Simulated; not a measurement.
The multiplicity was assumed; other spin states weren't computed.

B3LYP has the VWN-RPA correlation part, as in Gaussian. 

# FeH18N6 (charge +2) (charge 2, multiplicity 5)

Calculation: B3LYP-D3(BJ)/def2-TZVP // PBE-D3(BJ)/def2-SVP.

```
Property                                                     Value
-------------------------------------  ---------------------------
highest occupied spin orbital                            -13.09 eV
charge on the central atom (Mulliken)                       0.90 e
total energy                                         -1602.9241 Ha
cost                                   very roughly 7 core-minutes
```

Bond lengths (Å): Fe1–N2 2.268, Fe1–N6 2.267, Fe1–N10 2.261, Fe1–N14 2.261, Fe1–N18 2.267, Fe1–N22 2.268, N2–H3 1.033, N2–H4 1.033, N2–H5 1.033, N6–H7 1.033, N6–H8 1.033, N6–H9 1.033, N10–H11 1.033, N10–H12 1.033, N10–H13 1.033, N14–H15 1.033, N14–H16 1.033, N14–H17 1.033, N18–H19 1.033, N18–H20 1.033, N18–H21 1.033, N22–H23 1.033, N22–H24 1.033, N22–H25 1.033. Angles (°): N2–Fe1–N6 89.9, N2–Fe1–N10 91.6, N2–Fe1–N14 177.5, N2–Fe1–N18 88.5, N2–Fe1–N22 89.7, N6–Fe1–N10 89.3, N6–Fe1–N14 92.2, N6–Fe1–N18 177.8, N6–Fe1–N22 88.5, N10–Fe1–N14 87.2, N10–Fe1–N18 92.2, N10–Fe1–N22 177.5, N14–Fe1–N18 89.4, N14–Fe1–N22 91.6, N18–Fe1–N22 89.9, Fe1–N2–H3 115.6, Fe1–N2–H4 112.8, Fe1–N2–H5 115.3, H3–N2–H4 104.1, H3–N2–H5 103.9, H4–N2–H5 103.7, Fe1–N6–H7 115.8, Fe1–N6–H8 113.2, Fe1–N6–H9 115.4, H7–N6–H8 103.7, H7–N6–H9 103.9, H8–N6–H9 103.4, Fe1–N10–H11 113.2, Fe1–N10–H12 114.1, Fe1–N10–H13 116.3, H11–N10–H12 103.8, H11–N10–H13 104.0, H12–N10–H13 103.9, Fe1–N14–H15 116.4, Fe1–N14–H16 113.2, Fe1–N14–H17 114.1, H15–N14–H16 104.0, H15–N14–H17 103.9, H16–N14–H17 103.8, Fe1–N18–H19 115.3, Fe1–N18–H20 115.8, Fe1–N18–H21 113.2, H19–N18–H20 103.9, H19–N18–H21 103.4, H20–N18–H21 103.7, Fe1–N22–H23 115.3, Fe1–N22–H24 115.6, Fe1–N22–H25 112.8, H23–N22–H24 103.9, H23–N22–H25 103.7, H24–N22–H25 104.1.
Charge +2, spin multiplicity 5.
